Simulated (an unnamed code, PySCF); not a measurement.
Molecule: C3, charge 0, multiplicity 1. SMILES: [C]=C=[C]
Geometry from a B3LYP-D3(BJ)/def2-TZVP (unnamed code) optimisation:
```
C
C 1 1.2873
C 1 1.2873 2 180.00
```
Unstable Hartree-Fock reference: [C]=C=[C].

Quantity: enthalpy of formation at 298 K (from the atomisation energy, B3LYP-D3(BJ)/def2-TZVP harmonic zero-point and thermal terms from PySCF, and the atoms' enthalpies of formation in the G2/97 table; no spin-orbit terms, and no core term in the frozen-core levels), in eV. Valence correlation only, unless marked. Open shells are spin-unrestricted. No spin-orbit coupling. Non-relativistic. FCI takes restricted orbitals. The coupled-cluster limit lacks core correlation, which all-electron functionals hold. Basis-set limits of correlation are two-point, X^-3; Hartree-Fock from the larger set. [CCSD(T)-MP2]/basis is that difference in the basis named.

```json
[
 {"level": "HF/cc-pVTZ", "program": "unnamed code", "enthalpy of formation at 298 K (eV)": "13.86"},
 {"level": "HF/cc-pVQZ", "program": "unnamed code", "enthalpy of formation at 298 K (eV)": "13.83"},
 {"level": "revPBE/def2-TZVPD", "program": "unnamed code", "enthalpy of formation at 298 K (eV)": "8.15"},
 {"level": "PW6B95-D4/def2-TZVPD", "program": "PySCF + dftd4", "enthalpy of formation at 298 K (eV)": "8.39"},
 {"level": "M06-2X/def2-TZVPD", "program": "PySCF", "enthalpy of formation at 298 K (eV)": "8.63"},
 {"level": "HSE06-D3(BJ)/def2-TZVPD", "program": "unnamed code + dftd3", "enthalpy of formation at 298 K (eV)": "8.37"},
 {"level": "HSE06/def2-TZVPD", "program": "unnamed code", "enthalpy of formation at 298 K (eV)": "8.40"},
 {"level": "wB97X/def2-TZVPD", "program": "unnamed code", "enthalpy of formation at 298 K (eV)": "8.83"},
 {"level": "SCS-MP2/6-31G", "program": "unnamed code", "enthalpy of formation at 298 K (eV)": "10.64"},
 {"level": "CCSD(T)/cc-pVDZ", "program": "PySCF", "enthalpy of formation at 298 K (eV)": "9.95"},
 {"level": "CCSD(T) with core electrons/cc-pwCVTZ", "program": "unnamed code", "enthalpy of formation at 298 K (eV)": "8.95"},
 {"level": "FCI/STO-3G", "program": "unnamed code", "enthalpy of formation at 298 K (eV)": "9.82"},
 {"level": "RI-MP2/CBS(aug-cc-pVTZ,aug-cc-pVQZ)+[CCSD(T)-MP2]/aug-cc-pVDZ", "program": "unnamed code", "enthalpy of formation at 298 K (eV)": "8.69"},
 {"level": "RI-MP2/CBS(cc-pVTZ,cc-pVQZ)+[CCSD(T)-MP2]/cc-pVDZ", "program": "unnamed code", "enthalpy of formation at 298 K (eV)": "8.61"},
 {"level": "CCSD(T)/CBS(aug-cc-pVTZ,aug-cc-pVQZ)", "program": "unnamed code", "enthalpy of formation at 298 K (eV)": "8.62"}
]
```
